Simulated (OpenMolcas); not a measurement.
# A workflow on BHCl2 (SMILES ClBCl)

Wanted: the energy (HF/STO-3G), then the energy (CASSCF(2,2)/STO-3G), then a single-point energy (CASPT2(2,2)/STO-3G), then the energy (SC-NEVPT2(2,2)/STO-3G), then a single-point energy (MRCI(2,2)/STO-3G) of BHCl2. 

The results are computed with OpenMolcas 26.06.

3 further runs of the same task are left out: 3 set aside as unsound or not needed.

## Step 1: The system as given

BHCl2 has 4 atoms, charge 0, and is taken as a singlet. SMILES: `ClBCl`. The Cl1–B2 distance was set to 2.551 Å, away from the relaxed value.

Bond lengths: B2–Cl3 1.701 Å, B2–H4 1.174 Å. Angles: Cl3–B2–H4 119.8°. A long bond or contact: Cl1–B2 2.551 Å.

## Step 2: A single-point energy at HF/STO-3G (run 1)

struct.xyz

```xyz
4

Cl    -2.250813    -1.062474     0.003505
B      0.010160     0.117640    -0.055190
Cl     1.368780    -0.598620     0.674810
H      0.118210     1.150080    -0.603560
```

step1.inp

```
&GATEWAY
 BasLib=$CurrDir
 Coord=struct.xyz
 Basis=STO-3G
 Group=NoSym

&SEWARD

&SCF
 PrOrbitals=1 1
```

The basis set STO-3G is read from a file made from the Basis Set Exchange's data (not shown).

Run with:

```sh
$ export MOLCAS_MEM=1860
$ pymolcas step1.inp > step1.log
```

The log of the run:

```text
--- Start Module: gateway ---
[...]
--- Stop Module: gateway /rc=_RC_ALL_IS_WELL_ ---
--- Start Module: seward ---
[...]
      Basis functions           24
--- Stop Module: seward /rc=_RC_ALL_IS_WELL_ ---
--- Start Module: scf ---
[...]
       Convergence after  10 Iterations
[...]
::    Total SCF energy                               -934.0429015022
[...]
      Total spin, S                                     0.0000000000
[...]
      Total electronic charge=   40.000000
      Total            charge=   -0.000000
[...]
      Dipole Moment (debye):
      Origin of the operator (angstrom)=   -0.3735   -0.6788    0.2746
                   X=  3.2038E+00               Y=  2.3244E+00               Z= -4.1692E-01           Total=  3.9801E+00
      Quadrupole Moment (debye*angstrom):
[...]
--- Stop Module: scf /rc=_RC_ALL_IS_WELL_ ---
[...]
```

It took 1.6 s on 1 thread of Intel Xeon Platinum 8488C (Sapphire Rapids), shared host; peak memory 0.37 GiB.

## Step 3: The energy at CASSCF(2,2)/STO-3G (run 2)

struct.xyz is that of step 2.

step2.input

```
&GATEWAY
BasLib = $CurrDir
Coord = struct.xyz
Basis = STO-3G
Group = NoSym
&SEWARD
&RASSCF
FileOrb = $CurrDir/step1.ScfOrb
Spin = 1
Nactel = 2 0 0
Inactive = 19
Ras2 = 2
OrbListing = Nothing
OrbAppear = Compact
```

The basis set STO-3G is read from a file made from the Basis Set Exchange's data (not shown).

Run with:

```sh
$ export MOLCAS_MEM=1860
$ pymolcas step2.input > step2.log
```

The log of the run:

```text
--- Start Module: gateway ---
[...]
--- Stop Module: gateway /rc=_RC_ALL_IS_WELL_ ---
--- Start Module: seward ---
[...]
      Basis functions           24
--- Stop Module: seward /rc=_RC_ALL_IS_WELL_ ---
--- Start Module: rasscf ---
[...]
      Number of active orbitals                  2
[...]
      Spin quantum number                      0.0
[...]
      Active orbitals                            2
[...]
      Number of CSFs                             3
[...]
      Number of root(s) required                 1
[...]
      Convergence after 14 iterations
[...]
      printout of CI-coefficients larger than  0.05 for root  1
      energy=    -934.084999
      conf/sym  11     Coeff  Weight
             1  20   0.95888 0.91944
             3  02  -0.28382 0.08056
      Natural orbitals and occupation numbers for root  1
      sym 1:   1.838888   0.161112
      ************************************************************************************************************************
      *                                                    Final results                                                     *
[...]
::    RASSCF root number  1 Total energy:   -934.08499922
[...]
      Total electronic charge=   40.000000
      Total            charge=   -0.000000
[...]
      Dipole Moment (debye):
      Origin of the operator (angstrom)=   -0.3735   -0.6788    0.2746
                   X=  1.1983E+00               Y=  1.5057E+00               Z= -4.8950E-01           Total=  1.9856E+00
      Quadrupole Moment (debye*angstrom):
[...]
--- Stop Module: rasscf /rc=_RC_ALL_IS_WELL_ ---
[...]
```

It took 1.8 s on 1 thread of Intel Xeon Platinum 8488C (Sapphire Rapids), shared host; peak memory 0.37 GiB.

## Step 4: A single-point energy at CASPT2(2,2)/STO-3G (run 3)

struct.xyz is that of step 3.

step3.inp

```
* BCl2H CASPT2
>>> EXPORT MOLCAS_PRINT=2

&gateway
 baslib=$CurrDir
 coord=struct.xyz
 basis=STO-3G
 group=NoSym

&seward

&rasscf
 fileorb=$CurrDir/step2.RasOrb
 spin=1
 nactel=2 0 0
 inactive=19
 ras2=2
 orblisting=Nothing
 orbappear=Compact

&caspt2
 imaginary=0.1
 frozen=11
```

The basis set STO-3G is read from a file made from the Basis Set Exchange's data (not shown).

Run with:

```sh
$ export MOLCAS_MEM=1860
$ pymolcas step3.inp > step3.log
```

The log of the run:

```text
--- Start Module: gateway ---
[...]
--- Stop Module: gateway /rc=_RC_ALL_IS_WELL_ ---
[...]
      Basis functions           24
[...]
--- Start Module: rasscf ---
[...]
      Number of active orbitals                  2
[...]
      Spin quantum number                      0.0
[...]
      Active orbitals                            2
[...]
      Number of CSFs                             3
[...]
      Number of root(s) required                 1
[...]
      Convergence after  4 iterations
[...]
      printout of CI-coefficients larger than  0.05 for root  1
      energy=    -934.084999
      conf/sym  11     Coeff  Weight
             1  20   0.95888 0.91944
             3  02  -0.28382 0.08056
      Natural orbitals and occupation numbers for root  1
      sym 1:   1.838888   0.161112
      ************************************************************************************************************************
      *                                                    Final results                                                     *
[...]
::    RASSCF root number  1 Total energy:   -934.08499922
[...]
      Total electronic charge=   40.000000
      Total            charge=   -0.000000
[...]
      Dipole Moment (debye):
      Origin of the operator (angstrom)=   -0.3735   -0.6788    0.2746
                   X=  1.1983E+00               Y=  1.5057E+00               Z= -4.8950E-01           Total=  1.9856E+00
      Quadrupole Moment (debye*angstrom):
[...]
--- Stop Module: rasscf /rc=_RC_ALL_IS_WELL_ ---
--- Start Module: caspt2 ---
[...]
      E2 (Variational):          -0.0389629836
      Total energy:            -934.1239622034
[...]
      Reference weight:           0.97961
[...]
::    CASPT2 Root  1     Total energy:   -934.12396220
[...]
--- Stop Module: caspt2 /rc=_RC_ALL_IS_WELL_ ---
[...]
```

Run time: 1.6 s. Hardware: 1 thread of Intel Xeon Platinum 8488C (Sapphire Rapids), shared host; peak memory 0.37 GiB.

## Step 5: A single-point energy at SC-NEVPT2(2,2)/STO-3G (run 4)

struct.xyz is that of step 4.

step4.input

```
&GATEWAY
 BasLib=$CurrDir
 Coord=struct.xyz
 Basis=STO-3G
 Group=NoSym

&SEWARD

&RASSCF
 FileOrb=$CurrDir/step2.RasOrb
 Spin=1
 Nactel=2 0 0
 Inactive=19
 Ras2=2
 OrbListing=Nothing
 OrbAppear=Compact

&CASPT2
 SC-NEVPT2
 Frozen=11
```

The basis set STO-3G is read from a file made from the Basis Set Exchange's data (not shown).

Run with:

```sh
$ export MOLCAS_MEM=1860
$ pymolcas step4.input > step4.log
```

The log of the run:

```text
--- Start Module: gateway ---
[...]
--- Stop Module: gateway /rc=_RC_ALL_IS_WELL_ ---
[...]
      Basis functions           24
[...]
--- Start Module: rasscf ---
[...]
      Number of active orbitals                  2
[...]
      Spin quantum number                      0.0
[...]
      Active orbitals                            2
[...]
      Number of CSFs                             3
[...]
      Number of root(s) required                 1
[...]
      Convergence after  4 iterations
[...]
      printout of CI-coefficients larger than  0.05 for root  1
      energy=    -934.084999
      conf/sym  11     Coeff  Weight
             1  20   0.95888 0.91944
             3  02  -0.28382 0.08056
      Natural orbitals and occupation numbers for root  1
      sym 1:   1.838888   0.161112
      ************************************************************************************************************************
      *                                                    Final results                                                     *
[...]
::    RASSCF root number  1 Total energy:   -934.08499922
[...]
      Total electronic charge=   40.000000
      Total            charge=   -0.000000
[...]
      Dipole Moment (debye):
      Origin of the operator (angstrom)=   -0.3735   -0.6788    0.2746
                   X=  1.1983E+00               Y=  1.5057E+00               Z= -4.8950E-01           Total=  1.9856E+00
      Quadrupole Moment (debye*angstrom):
[...]
--- Stop Module: rasscf /rc=_RC_ALL_IS_WELL_ ---
--- Start Module: caspt2 ---
[...]
      E2 (Variational):          -0.0389953278
[...]
      E2 (Variational):          -0.0389319416
      Total energy:            -934.1239311614
[...]
      Reference weight:           0.97934
[...]
::    SC-NEVPT2 Root  1     Total energy:   -934.12393116
[...]
--- Stop Module: caspt2 /rc=_RC_ALL_IS_WELL_ ---
[...]
```

Wall time 1.6 s (1 thread of Intel Xeon Platinum 8488C (Sapphire Rapids), shared host); peak memory 0.37 GiB.

## Step 6: The energy at MRCI(2,2)/STO-3G (run 5)

struct.xyz is that of step 5.

step5.inp

```
&GATEWAY
  BasLib=$CurrDir
  Coord=struct.xyz
  Basis=STO-3G
  Group=NoSym

&SEWARD

&RASSCF
  FileOrb=$CurrDir/step2.RasOrb
  Spin=1
  Nactel=2 0 0
  Inactive=19
  Ras2=2
  OrbListing=Nothing
  OrbAppear=Compact

&MOTRA
  LumOrb
  Frozen=11

&GUGA
  Electrons=18
  Spin=1
  Inactive=8
  Active=2
  CIAll=1

&MRCI
  SDCI
```

The basis set STO-3G is read from a file made from the Basis Set Exchange's data (not shown).

Run with:

```sh
$ export MOLCAS_MEM=1860
$ pymolcas step5.inp > step5.log
```

The log of the run:

```text
--- Start Module: gateway ---
[...]
--- Stop Module: gateway /rc=_RC_ALL_IS_WELL_ ---
[...]
      Basis functions           24
[...]
      Number of active orbitals                  2
[...]
      Spin quantum number                      0.0
[...]
      Active orbitals                            2
[...]
      Number of CSFs                             3
[...]
      Number of root(s) required                 1
[...]
      Convergence after  4 iterations
[...]
      printout of CI-coefficients larger than  0.05 for root  1
      energy=    -934.084999
      conf/sym  11     Coeff  Weight
             1  20   0.95888 0.91944
             3  02  -0.28382 0.08056
      Natural orbitals and occupation numbers for root  1
      sym 1:   1.838888   0.161112
      ************************************************************************************************************************
      *                                                    Final results                                                     *
[...]
::    RASSCF root number  1 Total energy:   -934.08499922
[...]
      Dipole Moment (debye):
      Origin of the operator (angstrom)=   -0.3735   -0.6788    0.2746
                   X=  1.1983E+00               Y=  1.5057E+00               Z= -4.8950E-01           Total=  1.9856E+00
      Quadrupole Moment (debye*angstrom):
[...]
--- Start Module: guga ---
[...]
--- Stop Module: guga /rc=_RC_ALL_IS_WELL_ ---
[...]
       (But an ACPF correction will be computed)
       USE THE DEFAULT ACPF G-VALUE GFAC=  0.11111111111111110
[...]
                      CI ENERGY:  -934.13555258
[...]
                ACPF CORRECTION:    -0.00202271
[...]
      Total electronic charge=   40.000000
      Total            charge=   -0.000000
[...]
     ACPF CORRECTION:     -0.00202271
[...]
  CI State   1     Total energy:   -934.13555258     QDav:     -0.00228698     QACPF:     -0.00202271
[...]
```

It took 1.8 s on 1 thread of Intel Xeon Platinum 8488C (Sapphire Rapids), shared host; peak memory 0.37 GiB.

## Step 7: Results

| quantity | value |
| --- | --- |
| run 1, HF/STO-3G: total energy | -934.04290 Eh |
| run 1, HF/STO-3G: dipole moment | 3.98 D |
| run 1, HF/STO-3G: HOMO energy | -9.25 eV |
| run 1, HF/STO-3G: LUMO energy | 3.01 eV |
| run 1, HF/STO-3G: HOMO–LUMO gap | 12.26 eV |
| run 2, CASSCF(2,2)/STO-3G: total energy | -934.08500 Eh |
| run 2, CASSCF(2,2)/STO-3G: dipole moment (CASSCF density) | 1.99 D |
| run 3, CASPT2(2,2)/STO-3G: total energy | -934.12396 Eh |
| run 3, CASPT2(2,2)/STO-3G: dipole moment (CASSCF density) | 1.99 D |
| run 4, SC-NEVPT2(2,2)/STO-3G: total energy | -934.12393 Eh |
| run 4, SC-NEVPT2(2,2)/STO-3G: dipole moment (CASSCF density) | 1.99 D |
| run 5, MRCI(2,2)/STO-3G: total energy | -934.13555 Eh |
| run 5, MRCI(2,2)/STO-3G: dipole moment (CASSCF density) | 1.99 D |
